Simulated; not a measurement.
A nudged elastic band was laid between two geometries of CH3NOS (7 atoms, charge 0, multiplicity 1).

Level of theory: RKS PBE0-D4/def2-SVP.

```json
{
 "movable images": "9",
 "climbing image": "yes",
 "spring": "5.0 eV/Å²",
 "optimiser": "quadratic models (default)",
 "start path": "IDPP",
 "force threshold": "0.03 eV/Å",
 "iteration limit": "58",
 "end points": "relaxed"
}
```

Initial state:

```xyz
7
Properties=species:S:1:pos:R:3
N -0.455 0.923 -0.117
C -0.035 -0.338 0.051
O 1.294 -0.428 -0.043
S -1.009 -1.643 0.340
H -1.443 1.117 -0.073
H 0.207 1.666 -0.296
H 1.502 -1.365 0.092
```

Final state:

```xyz
7
Properties=species:S:1:pos:R:3
N -0.455 0.921 -0.125
C -0.035 -0.339 0.050
O 1.294 -0.428 -0.038
S -1.009 -1.643 0.339
H 0.208 1.667 -0.293
H -1.443 1.117 -0.076
H 1.503 -1.364 0.098
```

Problem. Which bonds break or form, and what moves?

Solution. No bond is made or broken. The dihedral H5–N1–C2–S4 goes from 0 to 180°. The two ends are copies of one structure, up to a mirror image or an exchange of like atoms.

Problem. What energy profile does the band end with?

Solution. It converged. The highest image is number 5 of 0 to 10, 0.81 eV above the ends, which have the same energy within 2 meV. A vibrational analysis at the climbing image gives one clearly imaginary mode, 474i cm⁻¹: a first-order saddle point.

```
image  path coordinate (Å)  energy (eV)  dihedral H5–N1–C2–S4 (°)
    0                 0.00         0.00                         0
    1                 0.35         0.08                         2
    2                 0.69         0.28                        11
    3                 1.04         0.53                        23
    4                 1.39         0.73                        38
    5                 1.74         0.81                        56
    6                 2.08         0.73                        77
    7                 2.43         0.53                        99
    8                 2.78         0.28                       123
    9                 3.12         0.08                       149
   10                 3.47         0.00                       180
```

Problem. What is the geometry of the highest image?

Solution. 
```xyz
7
Properties=species:S:1:pos:R:3:forces:R:3
N -0.234 1.090 -0.083 0.00 0.00 0.00
C 0.068 -0.286 0.011 0.00 0.00 0.00
O 1.055 -0.488 0.866 0.00 0.00 0.00
S -0.665 -1.513 -0.797 0.00 0.00 0.00
H -1.223 1.211 0.135 0.00 0.00 0.00
H -0.155 1.363 -1.063 0.00 0.00 0.00
H 1.214 -1.446 0.886 0.00 0.00 0.00
```

Problem. What are the harmonic wavenumbers there?

Solution. 474i, 421, 506, 578, 737, 813, 871, 1147, 1184, 1403, 1428, 1608, 3540, 3606, 3781 cm⁻¹.

Time of the run: 4.5 min on 1 thread of Arm Neoverse V1, with other jobs on the host, peak memory 0.14 GiB.
